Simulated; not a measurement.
Debugging a composite energy at a relaxed geometry of H3O2Si, SMILES O[SiH]O (the Python package of the program (0.2.0)).

Script `composite_h3o2si.py`:
```python
"""Relax H3O2Si cheaply, then refine its energy."""

import itertools

import dft as az
from ase.data import atomic_numbers, covalent_radii
import numpy as np

BASIS_SET = "def2-SVP"
FUNCTIONAL = "r2scan"


def main() -> None:
    system = (
        az.Crystal.molecule()
        .atom("O", (-1.02349, -0.62929, -0.23192))
        .atom("Si", (0.4391, 0.06916, -0.51885))
        .atom("O", (1.24893, -0.05441, 0.87677))
        .atom("H", (-1.66627, -0.72172, -0.92596))
        .atom("H", (0.24043, 1.46326, -0.89963))
        .atom("H", (0.76129, -0.127, 1.69959))
    )

    job = system.calculation()
    job = job.basis(gaussian=BASIS_SET)
    job = job.functional(FUNCTIONAL)
    job = job.spin("collinear", total=1)
    symbols = [site.symbol for site in system.cartesian_sites]
    start = np.array([site.position_ang for site in system.cartesian_sites], dtype=float)
    data = job.relax(force_tolerance=0.01, max_steps=30).run(threads=1, backend="cpu").report
    end = np.array(data["positions_ang"])
    # pairs closer than 1.2 times the sum of covalent radii, before or after
    radius = [covalent_radii[atomic_numbers[s]] for s in symbols]
    span = lambda where, i, j: np.linalg.norm(where[i] - where[j])
    bonded = [(i, j) for i, j in itertools.combinations(range(len(symbols)), 2) if min(span(start, i, j), span(end, i, j)) < 1.2 * (radius[i] + radius[j])]
    print("pair        before    after (A)")
    for i, j in bonded:
        print(f"{symbols[i]}{i}-{symbols[j]}{j}".ljust(10), f"{span(start, i, j):8.4f} {span(end, i, j):8.4f}")
    for first, second in list(itertools.combinations(bonded, 2)):
        shared = set(first) & set(second)
        if shared and symbols[(j := shared.pop())] != "H":
            i, k = sorted((set(first) | set(second)) - {j})
            u, v = end[i] - end[j], end[k] - end[j]
            angle = np.degrees(np.arccos(np.clip(u @ v / np.linalg.norm(u) / np.linalg.norm(v), -1, 1)))
            print(f"final angle {symbols[i]}{i}-{symbols[j]}{j}-{symbols[k]}{k}: {angle:.2f} deg")

    minimum = az.Crystal.molecule()
    for symbol, place in zip(symbols, end):
        minimum = minimum.atom(symbol, place.tolist())
    at_minimum = minimum.calculation().spin("collinear", total=1)
    # MP2 extrapolated to the basis limit, plus the small-basis difference CCSD(T) - MP2
    level = lambda method, basis: at_minimum.basis(gaussian=basis).correlation(method).run(threads=1, backend="cpu").report
    small, large, cluster = level("mp2", "cc-pVDZ"), level("mp2", "cc-pVTZ"), level("ccsd_t", "cc-pVDZ")
    corr = lambda each: (each["energy_ev"] - each["reference_energy_ev"]) / 27.211386246
    mp2_limit = (27 * corr(large) - 8 * corr(small)) / 19
    pieces = {"HF / cc-pVTZ": large["reference_energy_ev"] / 27.211386246, "MP2 correlation, DZ-TZ limit": mp2_limit, "CCSD(T) - MP2 / cc-pVDZ": corr(cluster) - corr(small)}
    for name, value in pieces.items():
        print(f"{name:32s} {value:14.6f} Ha")
    print(f"{'sum':32s} {sum(pieces.values()):14.6f} Ha")
    print("T1 diagnostic", round(cluster["correlation"]["coupled_cluster"]["t1_diagnostic"], 4))


if __name__ == "__main__":
    main()
```

```console
$ python composite_h3o2si.py
pair        before    after (A)
O0-Si1       1.6460   1.6743
O0-H3        0.9505   0.9646
Si1-O2       1.6183   1.6626
Si1-H4       1.4588   1.5025
O2-H5        0.9592   0.9653
final angle Si1-O0-H3: 116.29 deg
final angle O0-Si1-O2: 107.46 deg
final angle O0-Si1-H4: 112.44 deg
final angle O2-Si1-H4: 103.95 deg
final angle Si1-O2-H5: 115.94 deg
Traceback (most recent call last):
  File "composite_h3o2si.py", line 64, in <module>
    main()
    ~~~~^^
  File "composite_h3o2si.py", line 55, in main
    mp2_limit = (27 * corr(large) - 8 * corr(small)) / 19
                      ~~~~^^^^^^^
  File "composite_h3o2si.py", line 54, in <lambda>
    corr = lambda each: (each["energy_ev"] - each["reference_energy_ev"]) / 27.211386246
                         ~~~~^^^^^^^^^^^^^
KeyError: 'energy_ev'
```

Why does it end like this?

The fault: the report has no such key (the free energy stands under free_energy_ev). Mended:

`composite_h3o2si.py`
```python
"""Relax H3O2Si cheaply, then refine its energy."""

import itertools

import dft as az
from ase.data import atomic_numbers, covalent_radii
import numpy as np

BASIS_SET = "def2-SVP"
FUNCTIONAL = "r2scan"


def main() -> None:
    system = (
        az.Crystal.molecule()
        .atom("O", (-1.02349, -0.62929, -0.23192))
        .atom("Si", (0.4391, 0.06916, -0.51885))
        .atom("O", (1.24893, -0.05441, 0.87677))
        .atom("H", (-1.66627, -0.72172, -0.92596))
        .atom("H", (0.24043, 1.46326, -0.89963))
        .atom("H", (0.76129, -0.127, 1.69959))
    )

    job = system.calculation()
    job = job.basis(gaussian=BASIS_SET)
    job = job.functional(FUNCTIONAL)
    job = job.spin("collinear", total=1)
    symbols = [site.symbol for site in system.cartesian_sites]
    start = np.array([site.position_ang for site in system.cartesian_sites], dtype=float)
    data = job.relax(force_tolerance=0.01, max_steps=100).run(threads=1, backend="cpu").report
    end = np.array(data["positions_ang"])
    # pairs closer than 1.2 times the sum of covalent radii, before or after
    radius = [covalent_radii[atomic_numbers[s]] for s in symbols]
    span = lambda where, i, j: np.linalg.norm(where[i] - where[j])
    bonded = [(i, j) for i, j in itertools.combinations(range(len(symbols)), 2) if min(span(start, i, j), span(end, i, j)) < 1.2 * (radius[i] + radius[j])]
    print("pair        before    after (A)")
    for i, j in bonded:
        print(f"{symbols[i]}{i}-{symbols[j]}{j}".ljust(10), f"{span(start, i, j):8.4f} {span(end, i, j):8.4f}")
    for first, second in list(itertools.combinations(bonded, 2)):
        shared = set(first) & set(second)
        if shared and symbols[(j := shared.pop())] != "H":
            i, k = sorted((set(first) | set(second)) - {j})
            u, v = end[i] - end[j], end[k] - end[j]
            angle = np.degrees(np.arccos(np.clip(u @ v / np.linalg.norm(u) / np.linalg.norm(v), -1, 1)))
            print(f"final angle {symbols[i]}{i}-{symbols[j]}{j}-{symbols[k]}{k}: {angle:.2f} deg")

    minimum = az.Crystal.molecule()
    for symbol, place in zip(symbols, end):
        minimum = minimum.atom(symbol, place.tolist())
    at_minimum = minimum.calculation().spin("collinear", total=1)
    # MP2 extrapolated to the basis limit, plus the small-basis difference CCSD(T) - MP2
    level = lambda method, basis: at_minimum.basis(gaussian=basis).correlation(method).run(threads=1, backend="cpu").report
    small, large, cluster = level("mp2", "cc-pVDZ"), level("mp2", "cc-pVTZ"), level("ccsd_t", "cc-pVDZ")
    corr = lambda each: (each["free_energy_ev"] - each["reference_energy_ev"]) / 27.211386246
    mp2_limit = (27 * corr(large) - 8 * corr(small)) / 19
    pieces = {"HF / cc-pVTZ": large["reference_energy_ev"] / 27.211386246, "MP2 correlation, DZ-TZ limit": mp2_limit, "CCSD(T) - MP2 / cc-pVDZ": corr(cluster) - corr(small)}
    for name, value in pieces.items():
        print(f"{name:32s} {value:14.6f} Ha")
    print(f"{'sum':32s} {sum(pieces.values()):14.6f} Ha")
    print("T1 diagnostic", round(cluster["correlation"]["coupled_cluster"]["t1_diagnostic"], 4))


if __name__ == "__main__":
    main()
```

The mended script runs so:

```console
$ python composite_h3o2si.py
pair        before    after (A)
O0-Si1       1.6460   1.6743
O0-H3        0.9505   0.9646
Si1-O2       1.6183   1.6626
Si1-H4       1.4588   1.5025
O2-H5        0.9592   0.9653
final angle Si1-O0-H3: 116.29 deg
final angle O0-Si1-O2: 107.46 deg
final angle O0-Si1-H4: 112.44 deg
final angle O2-Si1-H4: 103.95 deg
final angle Si1-O2-H5: 115.94 deg
HF / cc-pVTZ                        -440.533246 Ha
MP2 correlation, DZ-TZ limit          -0.642033 Ha
CCSD(T) - MP2 / cc-pVDZ               -0.031122 Ha
sum                                 -441.206401 Ha
T1 diagnostic 0.0155
```

Notes:
- Total energies depend on the basis set; only differences at equal settings carry meaning.
- The sum leaves out core correlation, relativity, the Hartree-Fock basis error and zero-point energy; a DZ-TZ extrapolation is rough.
- The species is open-shell (spin multiplicity 2).
- Inner cores stay frozen, so this is valence correlation.
- For Al to Cl the sets with a tight d function, cc-pV(X+d)Z, are usual.
- An extrapolation from small basis sets is rough.
- It ran for 63 s on 1 thread of Arm Neoverse V2, on a shared host, peak memory 0.31 GiB.

(A comment or docstring line of the script was reworded after the run, the code is as it ran.)
